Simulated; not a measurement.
Input file:

```yaml
crystal:
  periodic: [false, false, false]
  atoms:
    - {symbol: Zr, position_ang: [0.000000, 0.000000, 0.789067]}
    - {symbol: H, position_ang: [0.000000, 0.000000, -3.546933]}
    - {symbol: H, position_ang: [0.000000, 0.000000, 2.757867]}
basis:
  gaussian: {orbitals: def2-SVP}
magnetization: {spin_polarized: false, initial_magnetization: 4}
correlation: {method: sc_nevpt2, electrons: outside_noble_gas}
accuracy: high
```

```sh
$ dft run in.yaml --threads 1 --pin off --events-out ev --progress --plain --max-ram 2393MiB
```

Question: One thing in this input was set wrong on purpose, beside settings that are merely unusual. What is the gravest fault, and what does the program do?

Answer: Method needs an active space. How the run ends: refused.
```
Error: this correlation method needs an active space: name one as the reference
```

The CCSD(T)/def2-SVP run behind this (3 atoms in its input) lasted 0.03 s of wall time on one thread of Intel Xeon 6975P-C. The host was shared, so the time is rough. The program was a development build.
